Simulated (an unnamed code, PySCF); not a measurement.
Molecule: sum formula BOCl, charge 0, multiplicity 1. 
Structure (B3LYP-D3(BJ)/def2-TZVP (unnamed code) minimum search):
SMILES: B(Cl)=O
```xyz
3

B      0.0000     0.0000    -0.6343
O      0.0000     0.0000    -1.8390
Cl     0.0000     0.0000     1.0520
```
Charge 0, spin multiplicity 1.


Property: enthalpy of formation at 298 K (from the atomisation energy, B3LYP-D3(BJ)/def2-TZVP harmonic zero-point and thermal terms from PySCF, and the atoms' enthalpies of formation in the G2/97 table, which holds older values for B and Si; no spin-orbit terms, and no core term in the frozen-core levels), in kJ/mol. Valence correlation only, unless marked. Open shells are spin-unrestricted. Spin-orbit coupling is left out. No relativistic terms. FCI takes restricted orbitals. The coupled-cluster limit lacks core correlation, which all-electron functionals hold. CBS marks a two-point X^-3 extrapolation of the correlation energy; Hartree-Fock from the larger set.

```tsv
level	program	enthalpy of formation at 298 K (kJ/mol)
revPBE/def2-TZVPD	unnamed code	-364.9
TPSS-D3(BJ)/def2-TZVPD	PySCF + dftd3	-355.9
M06-L-D4/def2-TZVPD	PySCF + dftd4	-390.2
M06-L/def2-TZVPD	PySCF	-389.9
r2SCAN-D3(BJ)/def2-TZVPD	unnamed code + dftd3	-386.2
PBE0/def2-TZVPD	unnamed code	-367.3
CAM-B3LYP-D3(BJ)/def2-TZVPD	unnamed code + dftd3	-363.4
B2GP-PLYP/def2-TZVPD	unnamed code	-359.6
MP2/6-31G	unnamed code	-154.9
MP2/cc-pV(D+d)Z	unnamed code	-343.0
MP2/aug-cc-pV(Q+d)Z	unnamed code	-437.7
CCSD/STO-3G	unnamed code	-265.8
CCSD(T)/cc-pwCVTZ	unnamed code	-323.6
FCI/STO-3G	unnamed code	-288.9
CCSD(T)/CBS(aug-cc-pV(T+d)Z,aug-cc-pV(Q+d)Z)	unnamed code	-362.4
```
